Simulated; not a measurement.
## Equilibrium volume per atom of Si (R-3, No. 148, 8 atoms in the cell; start mp-571520; another form than the element's usual one) at several levels of theory

No measured value is used here.

```json
[
 {"level (code)": "LDA", "value (Å³/atom)": "17.47"},
 {"level (code)": "PBE", "value (Å³/atom)": "18.22"},
 {"level (code)": "PBEsol", "value (Å³/atom)": "___"},
 {"level (code)": "PBE-D3(BJ)", "value (Å³/atom)": "17.55"},
 {"level (code)": "PBE-D4", "value (Å³/atom)": "17.58"}
]
```

### Question
Some entries are withheld; supply them.

### Answer

- PBEsol, value (Å³/atom): 17.73

LDA, PBE, PBEsol, PBE-D3(BJ), PBE-D4: the relaxation could not lower the start's symmetry, so the cell can be a saddle point above a distorted one. PBE-D4: a distance lies near a switch of the dispersion term, which can move the cell. The program's density-functional and Hartree–Fock values are scalar-relativistic unless marked +SOC, with PAW data made under PBE.

A start named mp-… is a Materials Project structure, which need not be a measured phase.
